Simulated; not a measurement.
A calculation on C (R-3m, No. 166; start mp-2516584; another form than the element's usual one) returned lattice constant a 2.467 Å, lattice parameter c 26.420 Å, equilibrium volume per atom 11.60 Å³/atom.

Task: Which level of theory produced these numbers?
A. PBE-D3(BJ)
B. PBEsol
C. PBE-D4
D. PBE

Result: D, PBE

The others give: PBE-D3(BJ) 2.465 Å, 20.791 Å, 9.12 Å³/atom; PBEsol 2.459 Å, 22.945 Å, 10.01 Å³/atom; PBE-D4 2.460 Å, 20.562 Å, 8.98 Å³/atom.

Unless a cell is named, each level is at its own relaxed cell (PBE 11.60, PBE-D3(BJ) 9.12, PBE-D4 8.98, PBEsol 10.01 Å³/atom).

Caveats: the relaxation could not lower the start's symmetry, so the cell can be a saddle point above a distorted one (PBE-D3(BJ), PBEsol, PBE-D4, PBE). The program's density-functional and Hartree–Fock values are scalar-relativistic unless marked +SOC, with PAW data made under PBE.

A start named mp-… is a Materials Project structure, which can be a computed phase never made.
